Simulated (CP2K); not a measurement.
# C2HF2 (SMILES [CH]=C(F)F) at UPBE/DZVP-MOLOPT-SR-GTH (core potential)

Aim: the vertical ionisation energy of C2HF2 at UPBE/DZVP-MOLOPT-SR-GTH (core potential), from 2 runs. 

The results are computed with CP2K 2026.2.

1 further run of the same task is left out (set aside as unsound or not needed).

### Step 1. The molecule

C2HF2: 5 atoms, total charge 0, spin state doublet. As SMILES, `[CH]=C(F)F`. Geometry: relaxed at PBE0-D4/def2-TZVP.

Bond lengths: C1–C2 1.301 Å, C2–F3 1.313 Å, C2–F4 1.320 Å, C1–H5 1.072 Å. Angles: C1–C2–F3 125.0°, C1–C2–F4 125.4°, F3–C2–F4 109.6°, C2–C1–H5 140.6°.

### Step 2. A single-point energy at UPBE/DZVP-MOLOPT-SR-GTH (core potential)

Contents of molecule.xyz:

```xyz
5

C     -0.028200     0.912700    -0.014900
C      0.163600    -0.366100     0.124600
F      1.043800    -0.911700     0.932500
F     -0.492600    -1.313200    -0.520300
H     -0.636600     1.604500    -0.563400
```

Contents of run.inp:

```
&GLOBAL
   PROJECT run
   RUN_TYPE ENERGY
   PRINT_LEVEL MEDIUM
&END GLOBAL

&FORCE_EVAL
   METHOD Quickstep
   &DFT
      BASIS_SET_FILE_NAME BASIS_MOLOPT
      POTENTIAL_FILE_NAME GTH_POTENTIALS
      MULTIPLICITY 2
      LSD T
      # Quickstep
      &QS
         METHOD GPW
         EPS_DEFAULT 1.0E-10
      &END QS
      &MGRID
         CUTOFF 400
         REL_CUTOFF 50
         NGRIDS 4
      &END MGRID
      # no periodic images
      &POISSON
         PERIODIC NONE
         POISSON_SOLVER MULTIPOLE
      &END POISSON
      # self-consistent field
      &SCF
         SCF_GUESS ATOMIC
         EPS_SCF 1.0E-05
         MAX_SCF 40
         &OT
            MINIMIZER DIIS
            PRECONDITIONER FULL_ALL
         &END OT
         &OUTER_SCF
            EPS_SCF 1.0E-05
            MAX_SCF 2
         &END OUTER_SCF
      &END SCF
      # functional
      &XC
         &XC_FUNCTIONAL PBE
         &END XC_FUNCTIONAL
      &END XC
      &PRINT
         &MOMENTS
            PERIODIC F
            REFERENCE COM
            MAX_MOMENT 1
         &END MOMENTS
         &MO_CUBES
            NLUMO 2
            NHOMO -1
            WRITE_CUBE F
         &END MO_CUBES
         &HIRSHFELD OFF
         &END HIRSHFELD
      &END PRINT
   &END DFT
   &SUBSYS
      # box in angstrom
      &CELL
         ABC 8.7 9.9 8.5
         PERIODIC NONE
      &END CELL
      &TOPOLOGY
         COORD_FILE_NAME molecule.xyz
         COORD_FILE_FORMAT XYZ
         &CENTER_COORDINATES
         &END CENTER_COORDINATES
      &END TOPOLOGY
      &KIND C
         BASIS_SET DZVP-MOLOPT-SR-GTH-q4
         POTENTIAL GTH-PBE-q4
      &END KIND
      &KIND F
         BASIS_SET DZVP-MOLOPT-SR-GTH-q7
         POTENTIAL GTH-PBE-q7
      &END KIND
      &KIND H
         BASIS_SET DZVP-MOLOPT-SR-GTH-q1
         POTENTIAL GTH-PBE-q1
      &END KIND
   &END SUBSYS
&END FORCE_EVAL
```

Command:

```console
$ OMP_NUM_THREADS=1 cp2k.psmp run.inp > run.out
```

Output:

```text
CP2K| version string:                                       CP2K version 2026.2
[...]
 GLOBAL| Method name                                                        CP2K
[...]
 GLOBAL| Run type                                                         ENERGY
[...]
 DFT| Spin unrestricted (spin-polarized) Kohn-Sham calculation               UKS
 DFT| Multiplicity                                                             2
[...]
 DFT| Charge                                                                   0
[...]
 FUNCTIONAL| PBE:
 QS| Method:                                                                 GPW
[...]
 QS| Density cutoff [a.u.]:                                                200.0
[...]
 QS| Relative density cutoff [a.u.]:                                        25.0
[...]
                             - Atoms:                                          5
[...]
                             - Spherical basis functions:                     57
[...]
 Number of electrons:                                                         12
[...]
     1 OT DIIS     0.15E+00    2.2     0.09909558       -58.0121339507 -5.80E+01
[...]
    24 OT DIIS     0.15E+00    2.4     0.00000888       -60.3312071084 -3.70E-08
  *** SCF run converged in    24 steps ***
[...]
  Overlap energy of the core charge distribution:               0.00000235695527
  Self energy of the core charge distribution:               -156.70535525712549
  Core Hamiltonian energy:                                     45.08908280411400
  Hartree energy:                                              64.38867903256173
  Exchange-correlation energy:                                -13.10361604487021
  Total energy:                                               -60.33120710836471
[...]
                     Mulliken Population Analysis
 #  Atom  Element  Kind  Atomic population (alpha,beta) Net charge  Spin moment
       1     C        1         2.480670     1.499558     0.019771     0.981112
       2     C        1         1.901448     1.933004     0.165547    -0.031556
       3     F        2         3.566834     3.553035    -0.119869     0.013799
       4     F        2         3.572259     3.542218    -0.114478     0.030041
       5     H        3         0.478788     0.472184     0.049028     0.006604
 # Total charge and spin       12.000000    11.000000     0.000000     1.000000
[...]
  Dipole moment [Debye]
    X= -0.4468705E+00 Y=  0.9820669E+00 Z= -0.3883317E+00  Total=      1.1467128
[...]
 HOMO - LUMO gap [eV] :    2.498982
 ENERGY| Total FORCE_EVAL ( QS ) energy [hartree]            -60.331207108364708
[...]
```

It took 60 s on 1 thread of Arm Neoverse N1, shared host; peak memory 0.77 GiB.

### Step 3. The singlet cation, same level

molecule.xyz is that of step 2.

Contents of run.inp:

```
&global
  project run
  run_type ENERGY
  print_level MEDIUM
&end global

&force_eval
  method Quickstep
  &dft
    basis_set_file_name BASIS_MOLOPT
    potential_file_name GTH_POTENTIALS
    charge 1
    &qs
      method GPW
      eps_default 1.0E-10
    &end qs
    &mgrid
      cutoff 400
      rel_cutoff 50
      ngrids 4
    &end mgrid
    &poisson
      periodic NONE
      poisson_solver MULTIPOLE
    &end poisson
    # self-consistent field
    &scf
      scf_guess ATOMIC
      eps_scf 1.0E-06
      max_scf 80
      added_mos 5
      &diagonalization
        algorithm STANDARD
      &end diagonalization
      &mixing
        method BROYDEN_MIXING
        alpha 0.3
        nbuffer 4
      &end mixing
    &end scf
    # functional
    &xc
      &xc_functional PBE
      &end xc_functional
    &end xc
    &print
      &moments
        periodic F
        reference COM
        max_moment 1
      &end moments
      &mo ON
        energies T
        occupation_numbers T
        ndigits 6
        &each
          qs_scf 0
        &end each
        add_last NUMERIC
      &end mo
      &hirshfeld OFF
      &end hirshfeld
    &end print
  &end dft
  &subsys
    &cell
      abc 8.7 9.9 8.5
      periodic NONE
    &end cell
    &topology
      coord_file_name molecule.xyz
      coord_file_format XYZ
      &center_coordinates
      &end center_coordinates
    &end topology
    &kind C
      basis_set DZVP-MOLOPT-SR-GTH-q4
      potential GTH-PBE-q4
    &end kind
    &kind F
      basis_set DZVP-MOLOPT-SR-GTH-q7
      potential GTH-PBE-q7
    &end kind
    &kind H
      basis_set DZVP-MOLOPT-SR-GTH-q1
      potential GTH-PBE-q1
    &end kind
  &end subsys
&end force_eval
```

Command:

```console
$ OMP_NUM_THREADS=1 cp2k.psmp run.inp > run.out
```

Output:

```text
CP2K| version string:                                       CP2K version 2026.2
[...]
 GLOBAL| Method name                                                        CP2K
[...]
 GLOBAL| Run type                                                         ENERGY
[...]
 DFT| Spin restricted Kohn-Sham (RKS) calculation                            RKS
 DFT| Multiplicity                                                             1
[...]
 DFT| Charge                                                                   1
[...]
 FUNCTIONAL| PBE:
 QS| Method:                                                                 GPW
[...]
 QS| Density cutoff [a.u.]:                                                200.0
[...]
 QS| Relative density cutoff [a.u.]:                                        25.0
[...]
                             - Atoms:                                          5
[...]
                             - Spherical basis functions:                     57
[...]
 Number of electrons:                                                         22
[...]
     1 NoMix/Diag. 0.30E+00    1.2     0.88449064       -59.3687111144 -5.94E+01
[...]
    22 Broy./Diag. 0.30E+00    1.6     0.00000042       -59.9207577329 -2.72E-06
  *** SCF run converged in    22 steps ***
[...]
  Overlap energy of the core charge distribution:               0.00000235695527
  Self energy of the core charge distribution:               -156.70535525712549
  Core Hamiltonian energy:                                     44.40803506831670
  Hartree energy:                                              65.05759343323004
  Exchange-correlation energy:                                -12.68103333425304
  Total energy:                                               -59.92075773287652
[...]
                     Mulliken Population Analysis
 #  Atom  Element  Kind  Atomic population                           Net charge
       1     C        1          3.564283                              0.435717
       2     C        1          3.672818                              0.327182
       3     F        2          6.959941                              0.040059
       4     F        2          6.926769                              0.073231
       5     H        3          0.876188                              0.123812
 # Total charge                             22.000000                  1.000000
[...]
  Dipole moment [Debye]
    X= -0.1025025E+01 Y=  0.4897476E+01 Z= -0.8074363E+00  Total=      5.0683237
 ENERGY| Total FORCE_EVAL ( QS ) energy [hartree]            -59.920757732876517
[...]
```

Run time: 34 s. Hardware: 1 thread of Arm Neoverse N1, shared host; peak memory 0.89 GiB.

### Step 4. Results

At UPBE/DZVP-MOLOPT-SR-GTH (core potential):

| quantity | value |
| --- | --- |
| doublet C2HF2: total energy | -60.33121 Eh |
| doublet C2HF2: dipole moment | 1.15 D |
| doublet C2HF2: HOMO energy (highest over α and β) | -6.39 eV |
| doublet C2HF2: LUMO energy (lowest over α and β) | -3.89 eV |
| doublet C2HF2: ⟨S²⟩ | 0.759 |
| singlet cation: total energy | -59.92076 Eh |
| singlet cation: HOMO energy | -15.33 eV |
| singlet cation: LUMO energy | -15.02 eV |
| singlet cation: HOMO–LUMO gap | 0.32 eV |
| vertical ionisation energy (to the singlet cation) | 11.169 eV |

The vertical ionisation energy comes to 11.17 eV (1078 kJ/mol). Only the singlet of the ionised species was computed; a triplet could lie lower.
